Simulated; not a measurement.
## Nudged elastic band run: CH5SSi, charge +1

The input (input.yaml):

```yaml
crystal:
  periodic: [false, false, false]
  atoms:
    - { symbol: C, position_ang: [-0.732475, 1.052169, -0.516078] }
    - { symbol: S, position_ang: [-0.715065, -0.059661, 0.954378] }
    - { symbol: Si, position_ang: [0.881307, -1.310257, 0.680582] }
    - { symbol: H, position_ang: [-1.715007, 0.902734, -1.003315] }
    - { symbol: H, position_ang: [0.091488, 0.840433, -1.221743] }
    - { symbol: H, position_ang: [-0.655576, 2.083709, -0.122046] }
    - { symbol: H, position_ang: [1.746328, -1.195692, -0.530532] }
    - { symbol: H, position_ang: [1.099, -2.313425, 1.758754] }
total_charge: 1
basis:
  gaussian: { orbitals: def2-SVP }
hamiltonian:
  xc: pbe
  dispersion: d4
neb:
  order_check: false
  images: 9
  f_tol: 0.03
  max_iterations: 60
  initial_path: idpp
  final_atoms:
    - { symbol: C, position_ang: [-0.73396768, 1.05033716, -0.51708429] }
    - { symbol: S, position_ang: [-0.71670923, -0.06280589, 0.95226956] }
    - { symbol: Si, position_ang: [0.88415048, -1.30781041, 0.68306843] }
    - { symbol: H, position_ang: [-1.72177086, 0.91121472, -0.99660187] }
    - { symbol: H, position_ang: [0.08129304, 0.83072914, -1.2301957] }
    - { symbol: H, position_ang: [-0.64327275, 2.08069157, -0.12360484] }
    - { symbol: H, position_ang: [1.10991444, -2.30295002, 1.76664397] }
    - { symbol: H, position_ang: [1.74036256, -1.19939627, -0.53449525] }
```

Launched with:

```bash
$ dft run input.yaml --threads 1 --pin off --max-ram 2048MiB --backend cpu --events-out ev --progress --plain --runs-dir out
```

Output, in part (warnings, iteration lines, the closing report on the highest movable image, with atoms numbered from 0):

```
NEB end point (image 0): max|allowed force component| = 7.951e-3 eV/Å (the criterion of neb.relax_end_points is 1.000e-2)
NEB end point (image 10): max|allowed force component| = 1.025e-2 eV/Å (the criterion of neb.relax_end_points is 1.000e-2)
NEB iter   1: max|band force component| = 1.106e0 eV/Å  barrier→ = 1.0570 eV  barrier← = 1.0569 eV  Δτ_max = 0.1966 Å  (302 SCF iters)
NEB iter   2: max|band force component| = 4.801e-1 eV/Å  barrier→ = 0.9359 eV  barrier← = 0.9358 eV  CI = image 5  Δτ_max = 0.2000 Å  (244 SCF iters)
NEB iter   3: max|band force component| = 2.962e-1 eV/Å  barrier→ = 0.9341 eV  barrier← = 0.9341 eV  CI = image 5  Δτ_max = 0.2000 Å  (246 SCF iters)
NEB iter   4: max|band force component| = 2.240e-1 eV/Å  barrier→ = 0.9306 eV  barrier← = 0.9305 eV  CI = image 5  Δτ_max = 0.0898 Å  (242 SCF iters)
NEB iter   5: max|band force component| = 1.570e-1 eV/Å  barrier→ = 0.9276 eV  barrier← = 0.9275 eV  CI = image 5  Δτ_max = 0.0981 Å  (246 SCF iters)
NEB iter   6: max|band force component| = 1.044e-1 eV/Å  barrier→ = 0.9243 eV  barrier← = 0.9242 eV  CI = image 5  Δτ_max = 0.0496 Å  (243 SCF iters)
NEB iter   7: max|band force component| = 9.080e-2 eV/Å  barrier→ = 0.9215 eV  barrier← = 0.9214 eV  CI = image 5  Δτ_max = 0.0496 Å  (246 SCF iters)
NEB iter   8: max|band force component| = 9.331e-2 eV/Å  barrier→ = 0.9185 eV  barrier← = 0.9184 eV  CI = image 5  Δτ_max = 0.0247 Å  (244 SCF iters)
NEB iter   9: max|band force component| = 8.970e-2 eV/Å  barrier→ = 0.9168 eV  barrier← = 0.9167 eV  CI = image 5  Δτ_max = 0.0247 Å  (242 SCF iters)
NEB iter  10: max|band force component| = 8.811e-2 eV/Å  barrier→ = 0.9151 eV  barrier← = 0.9151 eV  CI = image 5  Δτ_max = 0.0496 Å  (243 SCF iters)
NEB iter  11: max|band force component| = 8.520e-2 eV/Å  barrier→ = 0.9118 eV  barrier← = 0.9117 eV  CI = image 5  Δτ_max = 0.0496 Å  (237 SCF iters)
NEB iter  12: max|band force component| = 7.720e-2 eV/Å  barrier→ = 0.9086 eV  barrier← = 0.9085 eV  CI = image 5  Δτ_max = 0.0495 Å  (237 SCF iters)
NEB iter  13: max|band force component| = 6.808e-2 eV/Å  barrier→ = 0.9056 eV  barrier← = 0.9055 eV  CI = image 5  Δτ_max = 0.0494 Å  (244 SCF iters)
NEB iter  14: max|band force component| = 6.347e-2 eV/Å  barrier→ = 0.9029 eV  barrier← = 0.9028 eV  CI = image 5  Δτ_max = 0.0494 Å  (244 SCF iters)
NEB iter  15: max|band force component| = 5.207e-2 eV/Å  barrier→ = 0.9007 eV  barrier← = 0.9006 eV  CI = image 5  Δτ_max = 0.0494 Å  (244 SCF iters)
NEB iter  16: max|band force component| = 1.139e-1 eV/Å  barrier→ = 0.8995 eV  barrier← = 0.8994 eV  CI = image 5  Δτ_max = 0.0247 Å  (244 SCF iters)
NEB iter  17: max|band force component| = 8.140e-2 eV/Å  barrier→ = 0.8975 eV  barrier← = 0.8975 eV  CI = image 5  Δτ_max = 0.0247 Å  (240 SCF iters)
NEB iter  18: max|band force component| = 4.401e-2 eV/Å  barrier→ = 0.8963 eV  barrier← = 0.8963 eV  CI = image 5  Δτ_max = 0.0494 Å  (243 SCF iters)
NEB iter  19: max|band force component| = 3.460e-2 eV/Å  barrier→ = 0.8942 eV  barrier← = 0.8941 eV  CI = image 5  Δτ_max = 0.0494 Å  (247 SCF iters)
NEB iter  20: max|band force component| = 2.815e-2 eV/Å  barrier→ = 0.8924 eV  barrier← = 0.8923 eV  CI = image 5  Δτ_max = 0.0494 Å  (247 SCF iters)
NEB iter  21: max|band force component| = 6.218e-2 eV/Å  barrier→ = 0.8911 eV  barrier← = 0.8910 eV  CI = image 5  Δτ_max = 0.0494 Å  (26 SCF iters)
NEB iter  22: max|band force component| = 7.437e-2 eV/Å  barrier→ = 0.8904 eV  barrier← = 0.8903 eV  CI = image 5  Δτ_max = 0.0493 Å  (244 SCF iters)
NEB iter  23: max|band force component| = 3.124e-2 eV/Å  barrier→ = 0.8902 eV  barrier← = 0.8902 eV  CI = image 5  Δτ_max = 0.0285 Å  (245 SCF iters)
NEB iter  24: max|band force component| = 2.567e-2 eV/Å  barrier→ = 0.8903 eV  barrier← = 0.8902 eV  CI = image 5  Δτ_max = 0.0000 Å  (504 SCF iters)
Total energy: -19805.87408131 eV, -727.8524475845 hartree
Atom 0 at    -1.082809     0.710451    -0.545871 Å, force    -0.003054     0.005324     0.005928 eV/Å
Atom 1 at     0.083348     0.817464     0.927094 Å, force    -0.003249    -0.007599    -0.010556 eV/Å
Atom 2 at     1.311664    -0.835287     0.686443 Å, force     0.015455     0.007586     0.025691 eV/Å
Atom 3 at    -1.694908    -0.207119    -0.495558 Å, force    -0.000130     0.000761    -0.000624 eV/Å
Atom 4 at    -0.526462     0.815506    -1.493722 Å, force    -0.001083     0.000663    -0.001912 eV/Å
Atom 5 at    -1.719054     1.600531    -0.377845 Å, force     0.000166    -0.001027    -0.003014 eV/Å
Atom 6 at     2.619327    -0.752364    -0.038765 Å, force    -0.003791    -0.002558    -0.007910 eV/Å
Atom 7 at     1.008895    -2.149173     1.338225 Å, force    -0.004315    -0.003148    -0.007604 eV/Å
Dipole moment:     0.306054    -0.578402    -0.228869 e Å
```

The run converged. The band force fell under the threshold earlier too, but the program's further tests of the path sent the band on. A vibrational analysis at the climbing image gives one clearly imaginary mode, 554i cm⁻¹: a first-order saddle point. Limits of this set-up: the dipole of an ion depends on the origin.

Final band (atoms are numbered from 1 in the order of the input):

| image | path coordinate (Å) | energy (eV) | dihedral C1–S2–Si3–H7 (°) |
| --- | --- | --- | --- |
| 0 | 0.00 | 0.00 | 0 |
| 1 | 0.46 | 0.02 | 7 |
| 2 | 0.93 | 0.14 | 26 |
| 3 | 1.39 | 0.39 | 47 |
| 4 | 1.85 | 0.70 | 70 |
| 5 | 2.32 | 0.89 | 93 |
| 6 | 3.21 | 0.41 | 133 |
| 7 | 4.10 | 0.02 | 170 |
| 8 | 4.99 | 0.02 | 180 |
| 9 | 5.88 | 0.01 | -179 |
| 10 | 6.77 | 0.00 | 179 |

Time of the run: 6.3 min on 1 thread of Arm Neoverse V1, with other jobs on the host, peak memory 0.25 GiB.
